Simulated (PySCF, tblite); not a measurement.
# CHO₂−: protonation

What do calculations give for the protonation of CHO₂− (`O=C[O-]`)?

Programs: tblite 0.8.0 and PySCF 2.14.0, with routines of our own; each step states its level. All values are computed. Atoms count from 0.

## Step 1: The starting structure

4 atoms, charge -1, multiplicity 1; geometry from: start built from the parent or by distance geometry.

## Step 2: Geometry optimisation with GFN2-xTB

Job settings and geometry (Å):

```
{"job": {"kind": "relax", "xc": "GFN2-xTB", "basis": "xTB"}, "charge": -1, "multiplicity": 1}
O     -0.964800    -0.776100    -0.002300
C     -0.055600     0.048800    -0.022700
O      1.295000    -0.385700    -0.003600
H     -0.254100     1.122500    -0.017100
```

The run is started by

```bash
$ OMP_NUM_THREADS=1 python redox_run.py task.json out
```

This one command runs all jobs of the session in turn.

The log of the run:

```text
step      E/eV     max force
  0    -298.40438    7.463
  1    -299.21635    2.417
  2    -299.25581    1.450
  3    -299.27123    0.323
  4    -299.27668    0.195
  5    -299.27848    0.151
  6    -299.27886    0.073
  7    -299.27904    0.034
  8    -299.27906    0.012
  9    -299.27906    0.002
```

The steps of the relaxation:

```csv
step,energy from step 0 (eV),largest force (eV/Å)
0,0.0000,7.4630
1,-0.8120,2.4170
2,-0.8514,1.4501
3,-0.8668,0.3232
4,-0.8723,0.1951
5,-0.8741,0.1505
6,-0.8745,0.0733
7,-0.8747,0.0342
8,-0.8747,0.0121
9,-0.8747,0.0022
```

Close pairs (by a distance rule), those that changed most:

```csv
bond,before (Å),after (Å),change (Å)
C1–O2,1.419,1.230,-0.189
C1–H3,1.092,1.190,+0.098
O0–C1,1.228,1.230,+0.002
```

The final coordinates are the input of the step that follows.

## Step 3: Vibrational analysis with GFN2-xTB

Job settings and geometry (Å):

```
{"job": {"kind": "ir", "xc": "GFN2-xTB", "basis": "xTB"}, "charge": -1, "multiplicity": 1}
O     -0.983151    -0.761516    -0.006138
C      0.014230    -0.042068    -0.011005
O      1.214432    -0.310258    -0.008644
H     -0.225044     1.123387    -0.019922
```

The log of the run:

```text
mode    cm-1     km/mol
  1     704.5     89.05
  2     948.8     96.11
  3    1275.0    458.08
  4    1465.6     24.96
  5    1831.6    847.10
  6    1974.4    802.11
ZPE 49.046  H(298)-E 59.423  G(298)-E -11.702 kJ/mol  S 238.55 J/(mol K)
```

The strongest bands and the atoms that carry them (share of the mass-weighted mode):

```csv
cm⁻¹,km/mol,atoms
704,89.0,"C1 35 %, O0 32 %, O2 32 %"
949,96.1,"H3 47 %, C1 45 %"
1275,458.1,"C1 37 %, O0 31 %, O2 31 %"
1466,25.0,H3 92 %
1832,847.1,"C1 70 %, O2 14 %, O0 14 %"
1974,802.1,H3 95 %
```

## Step 4: Optimising the geometry at PBE0-D3(BJ)/ma-def2-SVP

Job settings and geometry (Å):

```
{"job": {"xc": "PBE0", "basis": "ma-def2-SVP", "d3": "d3bj", "grid": 1, "kind": "geom"}, "charge": -1, "multiplicity": 1}
O     -0.983151    -0.761516    -0.006138
C      0.014230    -0.042068    -0.011005
O      1.214432    -0.310258    -0.008644
H     -0.225044     1.123387    -0.019922
```

The log of the run:

```text
step   0  E = -188.87167866  max force = 0.032896
step   1  E = -188.87233060  max force = 0.024006
step   2  E = -188.87222509  max force = 0.014388
step   3  E = -188.87271957  max force = 0.010358
step   4  E = -188.87284620  max force = 0.006827
step   5  E = -188.87297740  max force = 0.000733
step   6  E = -188.87297955  max force = 0.000402
optimisation converged
```

It took 6.7 s on 1 thread of Intel Xeon Platinum 8259CL at 2.50GHz, shared host.

Relaxation path: (the energy doesn't fall at every step)

```csv
step,energy from step 0 (eV),largest force component (eV/Å)
0,0.0000,1.6916
1,-0.0177,1.2344
2,-0.0149,0.7399
3,-0.0283,0.5326
4,-0.0318,0.3511
5,-0.0353,0.0377
6,-0.0354,0.0207
```

Close pairs (by a distance rule), those that changed most:

```csv
bond,before (Å),after (Å),change (Å)
C1–H3,1.190,1.149,-0.040
O0–C1,1.230,1.247,+0.017
C1–O2,1.230,1.247,+0.017
```

The end geometry stands in the next job.

```csv
at the end point,value
point group (found at 0.08 Å tolerance),C2v
"rotational constants (GHz, main isotopes)","108.0, 12.317, 11.056"
```

## Step 5: Harmonic vibrations (CHO2−): PBE0-D3(BJ)/ma-def2-SVP

Job settings and geometry (Å):

```
{"job": {"xc": "PBE0", "basis": "ma-def2-SVP", "d3": "d3bj", "grid": 2, "kind": "hessian"}, "charge": -1, "multiplicity": 1}
O     -0.989266    -0.765299     0.059473
C      0.010713    -0.023466    -0.009047
O      1.226523    -0.295992     0.040287
H     -0.226760     1.093716    -0.137116
```

The log of the run:

```text
coarse grid: 3880 points
cycle   1  E = -188.6410795482  dE =  4.050e-01  |g| = 9.770e-01  |ddm| = 2.217e+00
cycle   2  E = -188.1705805076  dE =  4.705e-01  |g| = 1.814e+00  |ddm| = 4.791e+00
cycle   3  E = -188.8357525226  dE = -6.652e-01  |g| = 3.754e-02  |ddm| = 3.995e+00
cycle   4  E = -188.8361319956  dE = -3.795e-04  |g| = 1.093e-02  |ddm| = 8.311e-02
cycle   5  E = -188.8361563910  dE = -2.440e-05  |g| = 3.213e-03  |ddm| = 2.048e-02
cycle   6  E = -188.8361580788  dE = -1.688e-06  |g| = 1.513e-03  |ddm| = 5.152e-03
final grid: 39000 points
cycle   7  E = -188.8729767312  dE =  3.943e-06  |g| = 9.740e-03  |ddm| = 1.675e-02
cycle   8  E = -188.8729431512  dE =  3.358e-05  |g| = 1.657e-02  |ddm| = 2.376e-02
cycle   9  E = -188.8729937675  dE = -5.062e-05  |g| = 1.277e-03  |ddm| = 1.582e-02
cycle  10  E = -188.8729940846  dE = -3.171e-07  |g| = 1.908e-04  |ddm| = 1.294e-03
cycle  11  E = -188.8729940915  dE = -6.943e-09  |g| = 5.161e-05  |ddm| = 2.355e-04
cycle  12  E = -188.8729940922  dE = -6.718e-10  |g| = 9.528e-06  |ddm| = 7.081e-05
cycle  13  E = -188.8729940922  dE = -2.356e-11  |g| = 6.576e-07  |ddm| = 1.462e-05
converged SCF energy = -188.8729940922

mode    cm-1
  1     759.5
  2    1053.9
  3    1377.7
  4    1390.2
  5    1750.2
  6    2604.6
ZPE 53.449  H(298)-E 63.729  G(298)-E -7.334 kJ/mol  S 238.35 J/(mol K)
```

Wall time 19 s (1 thread of Intel Xeon Platinum 8259CL at 2.50GHz, shared host); peak memory 0.68 GiB.

Zero-point energy 53.45 kJ/mol (xTB gave 49.05).

## Step 6: Single point (CHO2−): B3LYP-D3(BJ)/ma-def2-TZVP

Geometry: PBE0-D3(BJ)/ma-def2-SVP.

Job settings and geometry (Å):

```
{"job": {"kind": "sp", "xc": "B3LYP", "basis": "ma-def2-TZVP", "d3": "d3bj", "grid": 2}, "charge": -1, "multiplicity": 1}
O     -0.989266    -0.765299     0.059473
C      0.010713    -0.023466    -0.009047
O      1.226523    -0.295992     0.040287
H     -0.226760     1.093716    -0.137116
```

The log of the run:

```text
coarse grid: 3880 points
cycle   1  E = -189.0534819301  dE =  4.618e-01  |g| = 1.138e+00  |ddm| = 1.561e+00
cycle   2  E = -187.6266764736  dE =  1.427e+00  |g| = 2.722e+00  |ddm| = 1.495e+01
cycle   3  E = -189.2887539170  dE = -1.662e+00  |g| = 1.638e-01  |ddm| = 1.475e+01
cycle   4  E = -189.2937084186  dE = -4.955e-03  |g| = 1.201e-01  |ddm| = 3.174e-01
cycle   5  E = -189.2968601996  dE = -3.152e-03  |g| = 1.647e-02  |ddm| = 9.128e-02
cycle   6  E = -189.2969096635  dE = -4.946e-05  |g| = 6.220e-03  |ddm| = 2.085e-02
cycle   7  E = -189.2969128341  dE = -3.171e-06  |g| = 4.886e-03  |ddm| = 6.955e-03
cycle   8  E = -189.2969172387  dE = -4.405e-06  |g| = 3.052e-04  |ddm| = 3.429e-03
final grid: 39000 points
cycle   9  E = -189.2965404928  dE = -1.107e-05  |g| = 2.661e-03  |ddm| = 1.703e-02
cycle  10  E = -189.2965379692  dE =  2.524e-06  |g| = 4.600e-03  |ddm| = 3.631e-03
cycle  11  E = -189.2965415713  dE = -3.602e-06  |g| = 4.269e-04  |ddm| = 2.977e-03
cycle  12  E = -189.2965415860  dE = -1.470e-08  |g| = 3.216e-04  |ddm| = 4.591e-04
cycle  13  E = -189.2965416039  dE = -1.786e-08  |g| = 7.103e-05  |ddm| = 2.263e-04
cycle  14  E = -189.2965416049  dE = -1.052e-09  |g| = 6.007e-06  |ddm| = 6.147e-05
converged SCF energy = -189.2965416049
```

Wall time 2.1 s (1 thread of Intel Xeon Platinum 8259CL at 2.50GHz, shared host).

## Step 7: Optimising the geometry with GFN2-xTB

This step treats CH₂O₂, `O=CO`.

Job settings and geometry (Å):

```
{"job": {"kind": "relax", "xc": "GFN2-xTB", "basis": "xTB"}, "charge": 0, "multiplicity": 1}
O     -0.973000    -0.771400     0.054200
C     -0.000000    -0.014800    -0.032100
O      1.244000    -0.303600     0.043500
H     -0.229300     1.108300    -0.157700
H     -0.890600    -1.519800    -0.566500
```

The log of the run:

```text
step      E/eV     max force
  0    -306.14682    8.871
  1    -306.27153    9.650
  2    -306.61224    2.394
  3    -306.69369    1.002
  4    -306.73076    0.855
  5    -306.80123    1.718
  6    -306.89429    2.580
  7    -306.96076    1.338
  8    -307.00456    0.627
  9    -307.01570    0.516
 10    -307.02337    0.401
 11    -307.02506    0.122
 12    -307.02547    0.076
 13    -307.02573    0.076
 14    -307.02602    0.066
 15    -307.02612    0.038
 16    -307.02618    0.021
 17    -307.02622    0.029
 18    -307.02625    0.031
 19    -307.02627    0.016
 20    -307.02627    0.004
```

The steps of the relaxation:

```csv
step,energy from step 0 (eV),largest force (eV/Å)
0,0.0000,8.8707
1,-0.1247,9.6499
2,-0.4654,2.3937
3,-0.5469,1.0019
4,-0.5839,0.8555
5,-0.6544,1.7176
6,-0.7475,2.5801
7,-0.8139,1.3382
8,-0.8577,0.6269
9,-0.8689,0.5163
10,-0.8766,0.4014
11,-0.8782,0.1219
12,-0.8786,0.0764
13,-0.8789,0.0759
14,-0.8792,0.0659
15,-0.8793,0.0379
16,-0.8794,0.0213
17,-0.8794,0.0293
18,-0.8794,0.0307
19,-0.8795,0.0163
20,-0.8795,0.0037
```

Close pairs (by a distance rule), those that changed most:

```csv
bond,before (Å),after (Å),change (Å)
O0–C1,1.236,1.322,+0.087
C1–O2,1.279,1.193,-0.087
C1–H3,1.153,1.101,-0.052
O0–H4,0.976,0.973,-0.003
```

The final coordinates are the input of the step that follows.

## Step 8: Harmonic vibrations with GFN2-xTB

Job settings and geometry (Å):

```
{"job": {"kind": "ir", "xc": "GFN2-xTB", "basis": "xTB"}, "charge": 0, "multiplicity": 1}
O     -1.034634    -0.680441    -0.244250
C      0.052713     0.052453    -0.074421
O      1.169791    -0.363234    -0.029426
H     -0.228911     1.112309     0.020418
H     -0.807885    -1.622424    -0.330934
```

The log of the run:

```text
mode    cm-1     km/mol
  1     598.0     59.77
  2     700.7    239.12
  3     967.8      0.18
  4    1123.8    209.96
  5    1206.0     70.39
  6    1350.6     45.58
  7    1810.1    510.67
  8    2863.4     80.02
  9    3410.9     26.79
ZPE 83.926  H(298)-E 94.799  G(298)-E 20.712 kJ/mol  S 248.49 J/(mol K)
```

Which atoms move in the most intense modes:

```csv
cm⁻¹,km/mol,atoms
598,59.8,"O2 34 %, C1 23 %, H4 22 %, O0 19 %"
701,239.1,"H4 71 %, O0 13 %, C1 12 %"
1124,210.0,"O0 44 %, H4 31 %"
1206,70.4,"C1 45 %, H4 36 %, O0 16 %"
1351,45.6,H3 83 %
1810,510.7,"C1 59 %, O2 38 %"
2863,80.0,H3 93 %
3411,26.8,H4 94 %
```

## Step 9: Optimising the geometry at PBE0-D3(BJ)/ma-def2-SVP

This step treats CH2O2, `O=CO`.

Job settings and geometry (Å):

```
{"job": {"xc": "PBE0", "basis": "ma-def2-SVP", "d3": "d3bj", "grid": 1, "kind": "geom"}, "charge": 0, "multiplicity": 1}
O     -1.034634    -0.680441    -0.244250
C      0.052713     0.052453    -0.074421
O      1.169791    -0.363234    -0.029426
H     -0.228911     1.112309     0.020418
H     -0.807885    -1.622424    -0.330934
```

The log of the run:

```text
step   0  E = -189.42821150  max force = 0.011001
step   1  E = -189.42856774  max force = 0.001438
step   2  E = -189.42857282  max force = 0.000141
optimisation converged
```

Wall time 3.6 s (1 thread of Intel Xeon Platinum 8259CL at 2.50GHz, shared host).

Along the way:

```csv
step,energy from step 0 (eV),largest force component (eV/Å)
0,0.0000,0.5657
1,-0.0097,0.0739
2,-0.0098,0.0073
```

Distances of close pairs at the start and the end, largest changes first:

```csv
bond,before (Å),after (Å),change (Å)
O0–C1,1.322,1.332,+0.010
C1–H3,1.101,1.109,+0.008
C1–O2,1.193,1.198,+0.005
O0–H4,0.973,0.971,-0.002
```

The end geometry stands in the next job.

```csv
at the end point,value
point group (found at 0.08 Å tolerance),Cs
"rotational constants (GHz, main isotopes)","77.793, 12.196, 10.543"
dipole moment (D),1.58
```

## Step 10: Harmonic vibrations (CH2O2): PBE0-D3(BJ)/ma-def2-SVP

Job settings and geometry (Å):

```
{"job": {"xc": "PBE0", "basis": "ma-def2-SVP", "d3": "d3bj", "grid": 2, "kind": "hessian"}, "charge": 0, "multiplicity": 1}
O     -1.047263    -0.693892    -0.249411
C      0.040664     0.053261    -0.070121
O      1.163375    -0.362126    -0.037012
H     -0.243955     1.119089     0.043962
H     -0.763473    -1.617766    -0.344565
```

The log of the run:

```text
coarse grid: 4504 points
cycle   1  E = -189.2631618355  dE =  5.051e-01  |g| = 8.104e-01  |ddm| = 2.344e+00
cycle   2  E = -188.9514608454  dE =  3.117e-01  |g| = 1.509e+00  |ddm| = 2.160e+00
cycle   3  E = -189.3798041342  dE = -4.283e-01  |g| = 2.470e-01  |ddm| = 1.593e+00
cycle   4  E = -189.3907310699  dE = -1.093e-02  |g| = 6.654e-02  |ddm| = 2.328e-01
cycle   5  E = -189.3915388682  dE = -8.078e-04  |g| = 8.527e-03  |ddm| = 4.952e-02
cycle   6  E = -189.3915537201  dE = -1.485e-05  |g| = 2.533e-03  |ddm| = 1.004e-02
cycle   7  E = -189.3915550591  dE = -1.339e-06  |g| = 5.691e-04  |ddm| = 2.788e-03
final grid: 44368 points
cycle   8  E = -189.4285622922  dE = -2.225e-06  |g| = 9.478e-03  |ddm| = 1.764e-02
cycle   9  E = -189.4285283792  dE =  3.391e-05  |g| = 1.648e-02  |ddm| = 1.895e-02
cycle  10  E = -189.4285779275  dE = -4.955e-05  |g| = 1.980e-03  |ddm| = 1.346e-02
cycle  11  E = -189.4285786756  dE = -7.481e-07  |g| = 7.891e-05  |ddm| = 1.518e-03
cycle  12  E = -189.4285786768  dE = -1.195e-09  |g| = 2.272e-05  |ddm| = 9.756e-05
cycle  13  E = -189.4285786769  dE = -1.119e-10  |g| = 7.673e-06  |ddm| = 3.136e-05
cycle  14  E = -189.4285786769  dE = -1.381e-11  |g| = 8.375e-07  |ddm| = 8.277e-06
converged SCF energy = -189.4285786769

mode    cm-1
  1     640.7
  2     693.0
  3    1060.3
  4    1168.7
  5    1309.9
  6    1400.7
  7    1881.0
  8    3087.5
  9    3785.8
ZPE 89.884  H(298)-E 100.644  G(298)-E 26.672 kJ/mol  S 248.11 J/(mol K)
```

It took 23 s on 1 thread of Intel Xeon Platinum 8259CL at 2.50GHz, shared host; peak memory 0.83 GiB.

Zero-point energy 89.88 kJ/mol (xTB gave 83.93).

## Step 11: Single point (CH2O2): B3LYP-D3(BJ)/ma-def2-TZVP

Geometry: PBE0-D3(BJ)/ma-def2-SVP.

Job settings and geometry (Å):

```
{"job": {"kind": "sp", "xc": "B3LYP", "basis": "ma-def2-TZVP", "d3": "d3bj", "grid": 2}, "charge": 0, "multiplicity": 1}
O     -1.047263    -0.693892    -0.249411
C      0.040664     0.053261    -0.070121
O      1.163375    -0.362126    -0.037012
H     -0.243955     1.119089     0.043962
H     -0.763473    -1.617766    -0.344565
```

The log of the run:

```text
coarse grid: 4504 points
cycle   1  E = -189.6920033012  dE =  5.405e-01  |g| = 9.555e-01  |ddm| = 1.632e+00
cycle   2  E = -189.2021020882  dE =  4.899e-01  |g| = 1.868e+00  |ddm| = 1.843e+00
cycle   3  E = -189.8331545158  dE = -6.311e-01  |g| = 3.365e-01  |ddm| = 1.432e+00
cycle   4  E = -189.8521827994  dE = -1.903e-02  |g| = 9.863e-02  |ddm| = 2.179e-01
cycle   5  E = -189.8537468459  dE = -1.564e-03  |g| = 1.566e-02  |ddm| = 4.762e-02
cycle   6  E = -189.8537960595  dE = -4.921e-05  |g| = 4.452e-03  |ddm| = 1.126e-02
cycle   7  E = -189.8538000895  dE = -4.030e-06  |g| = 8.496e-04  |ddm| = 3.427e-03
final grid: 44368 points
cycle   8  E = -189.8527548490  dE = -2.465e-05  |g| = 4.268e-03  |ddm| = 2.526e-02
cycle   9  E = -189.8527452321  dE =  9.617e-06  |g| = 8.460e-03  |ddm| = 5.858e-03
cycle  10  E = -189.8527578888  dE = -1.266e-05  |g| = 1.074e-03  |ddm| = 4.685e-03
cycle  11  E = -189.8527580952  dE = -2.064e-07  |g| = 2.974e-04  |ddm| = 7.549e-04
cycle  12  E = -189.8527581085  dE = -1.330e-08  |g| = 1.146e-04  |ddm| = 1.618e-04
cycle  13  E = -189.8527581107  dE = -2.217e-09  |g| = 1.411e-05  |ddm| = 6.444e-05
converged SCF energy = -189.8527581107
```

It took 2.4 s on 1 thread of Intel Xeon Platinum 8259CL at 2.50GHz, shared host.

## Step 12: Protonation: B3LYP-D3(BJ)/ma-def2-TZVP

This step combines the energies above: geometries from PBE0-D3(BJ)/ma-def2-SVP, zero-point and thermal terms from PBE0-D3(BJ)/ma-def2-SVP.

Job settings and geometry (Å):

```
{"job": {"kind": "pa", "geom": {"xc": "PBE0", "basis": "ma-def2-SVP", "d3": "d3bj", "grid": 1}, "hess": 1, "level": {"xc": "B3LYP", "basis": "ma-def2-TZVP", "d3": "d3bj"}}, "charge": -1, "multiplicity": 1}
O     -0.989266    -0.765299     0.059473
C      0.010713    -0.023466    -0.009047
O      1.226523    -0.295992     0.040287
H     -0.226760     1.093716    -0.137116
```

Output (the driver's rows laid out field by field):

```text
protonation site by site, B3LYP-D3(BJ)/ma-def2-TZVP // PBE0-D3(BJ)/ma-def2-SVP

row 1
  formula                 CH2O2
  charge                  0
  multiplicity            1
  smiles                  O=CO
  kept                    yes
  pieces                  1
  point_group             Cs
  atom                    0
  element                 O
  electronic              1460.35
  enthalpy                1429.63
  free_energy             1400.05
  share_gas               1.0
```

Energy given off on adding a proton (kJ/mol, gas phase, 298 K for the thermal columns):

```csv
site,product,electronic,enthalpy,free energy
O0,O=CO,1460.3,1429.6,1400.0
```

## Step 13: Single point (CHO2−): wavefunction

Geometry: PBE0-D3(BJ)/ma-def2-SVP.

Job settings and geometry (Å):

```
{"job": {"kind": "sp", "xc": "CCSD(T)", "basis": "ma-def2-TZVP", "grid": 2}, "charge": -1, "multiplicity": 1}
O     -0.989266    -0.765299     0.059473
C      0.010713    -0.023466    -0.009047
O      1.226523    -0.295992     0.040287
H     -0.226760     1.093716    -0.137116
```

Level: wavefunction single point, frozen core, gas phase.

The log of the run:

```text
final grid: 39000 points
cycle   1  E = -188.1296685358  dE =  3.544e-01  |g| = 8.834e-01  |ddm| = 1.486e+00
cycle   2  E = -188.2076039972  dE = -7.794e-02  |g| = 6.691e-01  |ddm| = 8.812e-01
cycle   3  E = -188.2798176443  dE = -7.221e-02  |g| = 3.539e-02  |ddm| = 3.705e-01
cycle   4  E = -188.2803973814  dE = -5.797e-04  |g| = 7.571e-03  |ddm| = 7.137e-02
cycle   5  E = -188.2804300900  dE = -3.271e-05  |g| = 2.536e-03  |ddm| = 2.047e-02
cycle   6  E = -188.2804337012  dE = -3.611e-06  |g| = 9.267e-04  |ddm| = 5.956e-03
cycle   7  E = -188.2804342701  dE = -5.689e-07  |g| = 2.589e-04  |ddm| = 2.409e-03
cycle   8  E = -188.2804343174  dE = -4.730e-08  |g| = 4.640e-05  |ddm| = 6.147e-04
cycle   9  E = -188.2804343190  dE = -1.622e-09  |g| = 1.279e-05  |ddm| = 1.570e-04
converged SCF energy = -188.2804343190
E(HF, exact integrals) = -188.2805425148
E(MP2) = -188.9172131734
E(CCSD) = -188.9152832871
E(CCSD(T)) = -188.9434989560
T1 diagnostic = 0.0196
```

It took 43 s on 1 thread of Intel Xeon Platinum 8259CL at 2.50GHz, shared host; peak memory 0.98 GiB.

## Step 14: Single point (CH₂O₂): wavefunction

Geometry: PBE0-D3(BJ)/ma-def2-SVP.

Job settings and geometry (Å):

```
{"job": {"kind": "sp", "xc": "CCSD(T)", "basis": "ma-def2-TZVP", "grid": 2}, "charge": 0, "multiplicity": 1}
O     -1.047263    -0.693892    -0.249411
C      0.040664     0.053261    -0.070121
O      1.163375    -0.362126    -0.037012
H     -0.243955     1.119089     0.043962
H     -0.763473    -1.617766    -0.344565
```

Level: wavefunction single point, frozen core, gas phase.

The log of the run:

```text
final grid: 44368 points
cycle   1  E = -188.7259193686  dE =  5.514e-01  |g| = 7.731e-01  |ddm| = 1.555e+00
cycle   2  E = -188.7945410003  dE = -6.862e-02  |g| = 5.692e-01  |ddm| = 6.957e-01
cycle   3  E = -188.8479257060  dE = -5.338e-02  |g| = 6.229e-02  |ddm| = 2.959e-01
cycle   4  E = -188.8490504490  dE = -1.125e-03  |g| = 3.112e-02  |ddm| = 5.445e-02
cycle   5  E = -188.8493278951  dE = -2.774e-04  |g| = 8.841e-03  |ddm| = 2.871e-02
cycle   6  E = -188.8493801025  dE = -5.221e-05  |g| = 4.238e-03  |ddm| = 1.354e-02
cycle   7  E = -188.8493942970  dE = -1.419e-05  |g| = 1.441e-03  |ddm| = 8.680e-03
cycle   8  E = -188.8493957176  dE = -1.421e-06  |g| = 3.487e-04  |ddm| = 2.950e-03
cycle   9  E = -188.8493957809  dE = -6.333e-08  |g| = 6.048e-05  |ddm| = 6.569e-04
cycle  10  E = -188.8493957832  dE = -2.277e-09  |g| = 1.615e-05  |ddm| = 1.279e-04
converged SCF energy = -188.8493957832
E(HF, exact integrals) = -188.8494963646
E(MP2) = -189.4713786694
E(CCSD) = -189.4772249157
E(CCSD(T)) = -189.5027589346
T1 diagnostic = 0.0164
```

Run time: 51 s. Hardware: 1 thread of Intel Xeon Platinum 8259CL at 2.50GHz, shared host; peak memory 1.1 GiB.

## Step 15: Protonation: CCSD(T)/ma-def2-TZVP

This step combines the energies above: geometries from PBE0-D3(BJ)/ma-def2-SVP, zero-point and thermal terms from PBE0-D3(BJ)/ma-def2-SVP.

Job settings and geometry (Å):

```
{"job": {"kind": "pa", "geom": {"xc": "PBE0", "basis": "ma-def2-SVP", "d3": "d3bj", "grid": 1}, "hess": 1, "level": {"xc": "CCSD(T)", "basis": "ma-def2-TZVP"}}, "charge": -1, "multiplicity": 1}
O     -0.989266    -0.765299     0.059473
C      0.010713    -0.023466    -0.009047
O      1.226523    -0.295992     0.040287
H     -0.226760     1.093716    -0.137116
```

Output (the driver's rows laid out field by field):

```text
protonation site by site, CCSD(T)/ma-def2-TZVP // PBE0-D3(BJ)/ma-def2-SVP

row 1
  formula                 CH2O2
  charge                  0
  multiplicity            1
  smiles                  O=CO
  kept                    yes
  pieces                  1
  point_group             Cs
  atom                    0
  element                 O
  electronic              1468.34
  enthalpy                1437.62
  free_energy             1408.04
  share_gas               1.0
```

Run time: 95 s. Hardware: 1 thread of Intel Xeon Platinum 8259CL at 2.50GHz, shared host; peak memory 1.1 GiB.

Energy given off on adding a proton (kJ/mol, gas phase, 298 K for the thermal columns):

```csv
site,product,electronic,enthalpy,free energy
O0,O=CO,1468.3,1437.6,1408.0
```

(Continued in part 2 of 2.)
